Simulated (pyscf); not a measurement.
HO–SiH₃ (SMILES O[SiH3]) + HO–Hf(OH)(OH)–Cl (SMILES [OH][Hf]([OH])([OH])[Cl]) → HO–SiH₂–O–Hf(OH)(OH)–Cl (SMILES O[SiH2][O][Hf]([OH])([OH])[Cl]) + H₂ (SMILES [H][H]) (multi-bond step; singlet surface; H–O, Hf–O, H–Si broken, Hf–O, H–H, O–Si formed). PySCF, gas phase, ωB97X-D3(BJ)/def2-SVP geometries. Energies in kJ/mol from the separated reactants.

| level | barrier | reaction energy |
|---|---|---|
| PBE/def2-TZVP | [?] | -96.5 |
| r²SCAN/def2-TZVP | 32.2 | -116.9 |
| B3LYP-D3(BJ)/def2-TZVP | [?] | [?] |
| M06-2X/def2-TZVP | 38.2 | -127.6 |
| ωB97M-D3(BJ)/def2-TZVP | 49.8 | -107.6 |
| HF/def2-TZVP | 131.5 | -83.3 |

Question: What belongs in the gaps?

Answer: 
- PBE/def2-TZVP, barrier: 43.3
- B3LYP-D3(BJ)/def2-TZVP, barrier: 51.7
- B3LYP-D3(BJ)/def2-TZVP, reaction energy: -108.5

The functionals in the table span 19.5 kJ/mol in this barrier, from r²SCAN to B3LYP-D3(BJ). On the reactant side the descent ends in an adduct with a Hf–O, O–Si contact, 74.6 kJ/mol under the separated species and 104.8 kJ/mol under the saddle at ωB97X-D3(BJ)/def2-TZVP. On the product side the descent ends in H₂ loosely bound to HO–SiH₂–O–Hf(OH)(OH)–Cl, 4.4 kJ/mol under the separated species and 167.8 kJ/mol under the saddle at ωB97X-D3(BJ)/def2-TZVP. What is counted as formed (Hf–O, O–Si) is already present as a longer contact in the reactant adduct; forming that adduct is a step of its own. What is counted as broken (Hf–O) persists as a longer contact inside the product molecule, and stays there once H₂ has left. At the saddle there is also a short H–Si contact that neither side keeps. At ωB97X-D3(BJ)/def2-TZVP the barrier from the zero used here is 30.2 kJ/mol. HO–SiH₂–O–Hf(OH)(OH)–Cl is closed into a ring by a dative Hf–O contact from its Si–OH group, which also brings Hf and Si close together. One saddle was located; it need not be the lowest between these sides. Elements past Kr carry the def2 core potentials, without spin-orbit coupling.
